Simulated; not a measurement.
Polycrystal shear modulus (GPa) of 37 elemental metals, computed with LDA (plane waves, PAW) and with PBEsol (plane waves, PAW). The set holds measured phases with no doubt noted on the run or the magnetic state but for the caveats below. 6 more of the class have both values but aren't in it, for one of these reasons: built or high-temperature cells, doubts on the run or the magnetic state, unlike cells, values of zero, layered or molecular crystals. Solids without a value at one level (not run, failed, or a magnetic order lost), or held back for tests, aren't counted.

Every twentieth of the way through the set, in order of the shift (worked out from unrounded values):

```tsv
solid	LDA	PBEsol	shift (%)
white tin (β-Sn)	19.1	14.2	-26
bcc Cs	0.79	0.69	-12.9
fcc Ag	41.3	37.0	-10.4
bcc Na	3.34	3.02	-9.6
bcc K	1.38	1.26	-8.6
bcc Ba	6.96	6.40	-8.2
bcc Rb	1.03	0.96	-7.1
hcp Lu	37.9	35.5	-6.3
hcp Sc	36.4	34.1	-6.1
fcc Pt	69.1	65.7	-5.0
hcp Mg	22.2	21.2	-4.4
hcp Be	171	165	-4.0
fcc Sr	6.81	6.57	-3.6
hcp Tc	161	155	-3.5
hcp Re	195	189	-2.8
fcc Au	28.1	27.4	-2.4
fcc Pb	12.7	12.4	-2.1
bcc Li	4.94	5.03	+1.9
hcp Y	26.1	27.1	+3.7
hcp Ti	42.5	47.2	+11.1
hcp Zr	26.3	32.0	+22
```

The shift from LDA to PBEsol has a median of -4.4 %, and eight in ten lie between -10.8 % and +5.2 %; PBEsol is the larger in 7 of 37. Each level is at its own cell, so the shift holds the change of volume too.

The program's runs of these crystals have no spin polarisation, but for bcc Fe, hcp Co, fcc Ni.

Density-functional runs with spin start from parallel moments for bcc Fe, parallel moments for hcp Co, parallel moments for fcc Ni.

Spin–orbit coupling is left out, also for the solids with elements from indium on (fcc Pt, hcp Os, bcc Ba, white tin (β-Sn), double-hcp La, hcp Tl, fcc Ir, hcp Re, bcc Cs, hcp Hf and 3 more); its size isn't shown.

Each level is taken at its own relaxed cell. The program's density-functional and Hartree–Fock values are scalar-relativistic unless marked +SOC, with PAW data made under PBE.
